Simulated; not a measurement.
The input, for the program:

```yaml
crystal:
  periodic: [false, false, false]
  atoms:
    - {symbol: N, position_ang: [0.102322, -0.137605, 1.538802]}
    - {symbol: Si, position_ang: [-0.062522, 0.083376, 0.007036]}
    - {symbol: O, position_ang: [0.014055, -0.052355, -1.506747]}
    - {symbol: H, position_ang: [0.097113, 0.420033, 2.337351]}
basis:
  gaussian: {orbitals: STO-3G, fitting: {mean_field: def2-universal-jkfit}}
correlation: {method: fic_mrcisd_q, electrons: all, active_space: {window: {electrons: 2, orbitals: 3}, states: [{multiplicity: 1, weights: [1, 0.5, 1]}], root: 1}}
accuracy: high
```

```sh
$ dft run in.yaml --threads 1 --pin off --events-out ev --progress --plain --max-ram 2393MiB
```

Log:

```
300 factors; integrals over basis functions are off by at most 7.5e-3 eV
mean field evaluation 1: about -11249.2755 eV, gradient 3.7e1 eV
mean field evaluation 2: about -11251.5881 eV, gradient 3.0e1 eV
mean field evaluation 4: about -11254.3080 eV, gradient 1.3e0 eV
mean field evaluation 8: about -11254.3241 eV, gradient 4.2e-8 eV
mean field -11254.32413569 eV, -413.5887835316 hartree, gradient 4.2e-8 eV, S^2 0.000000; 0 other end points of the search recorded, 0 dependent functions left out; unrestricted orbitals would lower it
reference -11254.32413569 eV, -413.5887835316 hartree; 15, 15 occupied and 5, 5 virtual orbitals, 300 factors
state -11253.89381411 eV, -413.5729695055 hartree
state -11250.34782112 eV, -413.4426566667 hartree
state -11248.38867487 eV, -413.3706593697 hartree
contracted CI cycle   1: correlation 0.00000000 eV, 0.0000000000 hartree, residual 1.64e1 eV
contracted CI cycle   2: correlation -4.60558770 eV, -0.1692522263 hartree, residual 5.72e0 eV
contracted CI cycle   3: correlation -5.36550892 eV, -0.1971788160 hartree, residual 2.21e0 eV
contracted CI cycle   4: correlation -5.48420063 eV, -0.2015406557 hartree, residual 8.75e-1 eV
contracted CI cycle   5: correlation -5.49970202 eV, -0.2021103213 hartree, residual 3.69e-1 eV
contracted CI cycle   6: correlation -5.50296282 eV, -0.2022301536 hartree, residual 1.61e-1 eV
...
state -11253.89381411 eV, -413.5729695055 hartree; corrected -11260.34595337 eV, -413.8100812497 hartree
...
state -11250.34782112 eV, -413.4426566667 hartree; corrected -11257.00173211 eV, -413.6871833851 hartree
...
contracted CI cycle  28: correlation -5.83188501 eV, -0.2143178212 hartree, residual 7.96e-6 eV
contracted CI cycle  29: correlation -5.83188501 eV, -0.2143178212 hartree, residual 4.09e-6 eV
contracted CI cycle  30: correlation -5.83188501 eV, -0.2143178212 hartree, residual 2.17e-6 eV
contracted CI cycle  31: correlation -5.83188501 eV, -0.2143178212 hartree, residual 1.37e-6 eV
contracted CI cycle  32: correlation -5.83188501 eV, -0.2143178212 hartree, residual 9.32e-7 eV
contracted CI cycle  33: correlation -5.83188501 eV, -0.2143178212 hartree, residual 7.38e-7 eV
contracted CI cycle  34: correlation -5.83188501 eV, -0.2143178212 hartree, residual 5.79e-7 eV
contracted CI cycle  35: correlation -5.83188501 eV, -0.2143178212 hartree, residual 3.65e-7 eV
contracted CI cycle  36: correlation -5.83188501 eV, -0.2143178212 hartree, residual 2.23e-7 eV
contracted CI cycle  37: correlation -5.83188501 eV, -0.2143178212 hartree, residual 1.17e-7 eV
state -11248.38867487 eV, -413.3706593697 hartree; corrected -11255.64494769 eV, -413.6373224774 hartree
Total energy: -11257.00173211 eV, -413.6871833851 hartree
```

Natural occupations, averaged over the states: 1.3953 0.4006 0.2041.

Before any correction even the lowest state lies above the reference determinant, by 0.43 eV, so the averaged orbitals or the space serve it badly.

Ran on 1 thread of Arm Neoverse V1, shared host: 1.3 s wall, 0.07 GiB peak host memory.
